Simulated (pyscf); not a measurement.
HO–Hf(F)(F)–F + H₂ → H₂O + F–HfH(F)–F (four-centre exchange; singlet surface; Hf–O, H–H broken, H–O, H–Hf formed). Structures and frequencies: ωB97X-D3(BJ)/def2-SVP in PySCF. Energies in kJ/mol from the separated reactants.

| level | barrier | reaction energy |
|---|---|---|
| ωB97X-D3(BJ)/def2-TZVP | ? | +162.4 |
| PBE/def2-TZVP | ? | ? |
| B3LYP-D3(BJ)/def2-TZVP | 131.4 | +160.5 |
| PBE0-D3(BJ)/def2-TZVP | 119.0 | +154.0 |
| M06-2X/def2-TZVP | 133.6 | +165.6 |
| ωB97M-D3(BJ)/def2-TZVP | 131.9 | +155.3 |

Problem. Complete the blanks.

Solution. 
- ωB97X-D3(BJ)/def2-TZVP, barrier: 128.8
- PBE/def2-TZVP, barrier: 115.7
- PBE/def2-TZVP, reaction energy: +155.5

On the product side the descent ends in an adduct with a Hf–O contact, 87.1 kJ/mol under the separated species and 53.5 kJ/mol under the saddle at ωB97X-D3(BJ)/def2-TZVP. At ωB97X-D3(BJ)/def2-TZVP, PBE, B3LYP-D3(BJ), PBE0-D3(BJ), M06-2X, ωB97M-D3(BJ) the saddle lies under the separated products, which points to a path from their complex (located at ωB97X-D3(BJ) alone), and parting the products costs more than the saddle. What is counted as broken (Hf–O) persists as a longer contact in the product adduct; parting that adduct is a step of its own. At the saddle there is also a short H–Hf contact that neither side keeps. This is the saddle that the search found; another between the same sides may lie lower. Elements past Kr carry the def2 core potentials, without spin-orbit coupling.
